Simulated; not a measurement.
The same path of H2O + H4Si (8 atoms, charge 0, multiplicity 1) was run twice with different band settings. Lost on the way: Si1–H2, O6–H8. Made: Si1–O6, H2–H8.

The calculation used RKS revPBE-D4/def2-SVPD.

Relaxed end points:

```xyz
8
Properties=species:S:1:pos:R:3
Si 0.486 0.057 -0.173
H 0.530 -0.019 1.326
H 1.902 0.041 -0.686
H -0.178 1.324 -0.618
H -0.230 -1.140 -0.729
O -2.524 0.025 0.991
H -2.889 -0.832 0.711
H -2.360 -0.085 1.943
```

```xyz
8
Properties=species:S:1:pos:R:3
Si -0.379 -0.158 -0.600
H -0.208 0.897 2.918
H 0.753 -0.910 0.046
H -0.151 1.317 -0.497
H -0.471 -0.577 -2.044
O -1.850 -0.436 0.213
H -2.173 -1.352 0.212
H -0.783 0.590 2.516
```

Common settings: spring 5.0 eV/Å²; optimiser quadratic models (default); start path through a guess of the saddle point; force threshold 0.05 eV/Å; iteration limit 60; end points relaxed.

| run | movable images | climbing image |
| --- | --- | --- |
| 1 | 7 | yes |
| 2 | 6 | no |

**Question.** What does each run give, and how far can it be trusted?

**Answer.** Run 1: converged after 30 iterations, highest image 1.619 eV above the first end. A vibrational analysis at the climbing image gives one clearly imaginary mode, 1179i cm⁻¹: a first-order saddle point.
Run 2: converged after 25 iterations, highest image 1.152 eV above the first end. No image climbed, so the highest image needn't sit at the top of the path.
The orbitals stay closed-shell, which can raise the energy where a bond breaks towards radicals; this wasn't checked here.

Wall time of the runs: revPBE-D4/def2-SVPD relaxation (2 runs, 8 atoms), 13 to 18 s each; revPBE-D4/def2-SVPD vibrational analysis, 27 s; revPBE-D4/def2-SVPD path search (2 runs, 8 atoms), 2.5 to 3.4 min each. They ran on 2 threads of Arm Neoverse V2. Each time covers all that its run computed. The hosts were shared, so the times are rough. The program was a development build.
